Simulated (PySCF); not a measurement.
# C2H6S (ethanethiol) at 6 levels

Wanted: a comparison of 6 runs (M06-L/def2-SVPD, PBE/def2-SVPD, PBE0/def2-SVPD, SVWN5/def2-SVPD, TPSS/def2-SVPD, wB97X/def2-SVPD) of C2H6S (ethanethiol). Input form: a Python script.

The results are computed with PySCF 2.14.0.

### Step 1. The molecule

The species is C2H6S (9 atoms), meant as a singlet with charge 0. SMILES: `CCS`. The C1–C2 distance was set to 2.725 Å, away from the relaxed value. At this shape a bond of the SMILES string is far longer than usual.

Bond lengths: C2–S3 1.813 Å, C1–H4 1.091 Å, C1–H5 1.094 Å, C1–H6 1.093 Å, C2–H7 1.093 Å, C2–H8 1.092 Å, S3–H9 1.343 Å. Angles: C2–S3–H9 96.8°, S3–C2–H7 104.0°, S3–C2–H8 109.1°, H7–C2–H8 106.9°, H4–C1–H5 108.5°, H4–C1–H6 107.8°, H5–C1–H6 107.8°.

### Step 2. The energy at M06-L/def2-SVPD (run 1)

Input file input.py:

```python
from pyscf import gto, dft

molecule = gto.Mole()
molecule.atom = '''
C       -1.737518       0.812162      -0.955864
C        0.639520      -0.221900      -0.114960
S        0.539160      -1.132170       1.449440
H       -2.491418       0.029132      -1.052754
H       -1.620698       1.304022      -1.926124
H       -2.114678       1.554122      -0.248154
H        1.015160      -0.960450      -0.827390
H        1.403980       0.552440      -0.028340
H        0.140660      -0.099050       2.209210
'''
molecule.basis = 'def2-svpd'
molecule.verbose = 3
molecule.max_memory = 1860
molecule.build()

calc0 = dft.RKS(molecule)
calc0.xc = 'm06-l'
calc0.conv_tol = 1e-10
calc0.grids.level = 5
calc0.kernel()
if not calc0.converged:
    calc0 = calc0.newton().run(calc0.mo_coeff, calc0.mo_occ)

etot = calc0.e_tot
print('E = %.10f Eh' % etot)
```

Run with:

```bash
$ OMP_NUM_THREADS=1 python input.py
```

What it wrote:

```text
converged SCF energy = -477.6793591345
E = -477.6793591345 Eh
```

It took 47 s on 1 thread of Intel Xeon at 2.70GHz, shared host; peak memory 0.66 GiB.

### Step 3. A single-point energy at PBE/def2-SVPD (run 2)

Input file run.py:

```python
from pyscf import gto, dft

system = gto.M(
    atom='''
C     -1.737518     0.812162    -0.955864
C      0.639520    -0.221900    -0.114960
S      0.539160    -1.132170     1.449440
H     -2.491418     0.029132    -1.052754
H     -1.620698     1.304022    -1.926124
H     -2.114678     1.554122    -0.248154
H      1.015160    -0.960450    -0.827390
H      1.403980     0.552440    -0.028340
H      0.140660    -0.099050     2.209210
''',
    spin=0,
    basis='def2-svpd',
    max_memory=1860,
    verbose=4,
)

mf = dft.RKS(system)
mf.xc = 'pbe'
mf.grids.level = 5
mf.conv_tol = 1e-10
mf.kernel()
if not mf.converged:
    mf = mf.newton().run(mf.mo_coeff, mf.mo_occ)

e_final = mf.e_tot
print('E(%s) = %.9f' % ('PBE', e_final))
```

Run with:

```bash
$ OMP_NUM_THREADS=1 python run.py
```

What it wrote:

```text
PySCF version 2.14.0

[... 84 lines left out ...]
converged SCF energy = -477.410761151652
E(PBE) = -477.410761152
```

Run time: 26 s. Hardware: 1 thread of Intel Xeon at 2.70GHz, shared host; peak memory 0.61 GiB.

Runs 3 to 4 aren't shown in full; the table further down has their settings and results.

### Step 4. The energy at TPSS/def2-SVPD (run 5)

Input file input.py:

```python
from pyscf import gto, dft

mol = gto.Mole()
mol.atom = '''
C   -1.737518   0.812162  -0.955864
C    0.639520  -0.221900  -0.114960
S    0.539160  -1.132170   1.449440
H   -2.491418   0.029132  -1.052754
H   -1.620698   1.304022  -1.926124
H   -2.114678   1.554122  -0.248154
H    1.015160  -0.960450  -0.827390
H    1.403980   0.552440  -0.028340
H    0.140660  -0.099050   2.209210
'''
mol.basis = 'def2-svpd'
mol.spin = 0
mol.verbose = 3
mol.max_memory = 1860
mol.charge = 0
mol.build()

calc0 = dft.RKS(mol, xc='tpss')
calc0.grids.level = 5
calc0.conv_tol = 1e-10
calc0.kernel()
if not calc0.converged:
    calc0 = calc0.newton().run(calc0.mo_coeff, calc0.mo_occ)

etot = calc0.e_tot
print(f'total energy: {etot:.8f} hartree')
```

Run with:

```bash
$ OMP_NUM_THREADS=1 python input.py
```

What it wrote:

```text
converged SCF energy = -477.743886972976
total energy: -477.74388697 hartree
```

It took 42 s on 1 thread of Intel Xeon at 2.70GHz, shared host; peak memory 0.65 GiB.

### Step 5. The energy at wB97X/def2-SVPD (run 6)

Input file start.xyz:

```xyz
9
C2H6S
C     -1.737518     0.812162    -0.955864
C      0.639520    -0.221900    -0.114960
S      0.539160    -1.132170     1.449440
H     -2.491418     0.029132    -1.052754
H     -1.620698     1.304022    -1.926124
H     -2.114678     1.554122    -0.248154
H      1.015160    -0.960450    -0.827390
H      1.403980     0.552440    -0.028340
H      0.140660    -0.099050     2.209210
```

Input file calc.py:

```python
from pyscf import gto, dft

mol = gto.Mole()
mol.atom = 'start.xyz'
mol.spin = 0
mol.basis = 'def2-svpd'
mol.verbose = 3
mol.max_memory = 1860
mol.build()

mf = dft.RKS(mol, xc='wb97x')
mf.grids.level = 5
mf.conv_tol = 1e-10
mf.kernel()
if not mf.converged:
    mf = mf.newton().run(mf.mo_coeff, mf.mo_occ)

etot = mf.e_tot
print(f'total energy: {etot:.8f} hartree')
```

Run with:

```bash
$ OMP_NUM_THREADS=1 python calc.py
```

What it wrote:

```text
converged SCF energy = -477.648874571042
total energy: -477.64887457 hartree
```

Run time: 38 s. Hardware: 1 thread of Intel Xeon at 2.70GHz, shared host; peak memory 0.62 GiB.

### Step 6. Overview of the runs

```
run            level  energy (Eh)  dipole moment (D)  HOMO energy (eV)  LUMO energy (eV)  wall time
  1  M06-L/def2-SVPD  -477.679359               0.81             -5.52             -3.26       47 s
  2    PBE/def2-SVPD  -477.410761               0.73             -5.43             -3.37       26 s
  3   PBE0/def2-SVPD  -477.443483               0.85             -6.31             -2.58       23 s
  4  SVWN5/def2-SVPD  -475.549027               0.75             -5.55             -3.49       14 s
  5   TPSS/def2-SVPD  -477.743887               0.78             -5.46             -3.27       42 s
  6  wB97X/def2-SVPD  -477.648875               1.02             -8.36             -0.63       38 s
```

### Step 7. Summary of results

```
            quantity          value
 run 6: total energy  -477.64887 Eh
run 6: dipole moment         1.02 D
  run 6: HOMO energy       -8.36 eV
  run 6: LUMO energy       -0.63 eV
run 6: HOMO–LUMO gap        7.73 eV
```

In words: The dipole moment (its size) runs from 0.73 D (PBE/def2-SVPD) to 1.02 D (wB97X/def2-SVPD). The HOMO–LUMO gap runs from 2.06 eV (SVWN5/def2-SVPD) to 7.73 eV (wB97X/def2-SVPD). Totals of different functionals can't be ranked against each other. In runs 1, 2, 3, 4, 5, 6 a closed-shell determinant meets a far-stretched bond, which it describes badly. All runs together took 3.2 min, the longest 47 s.
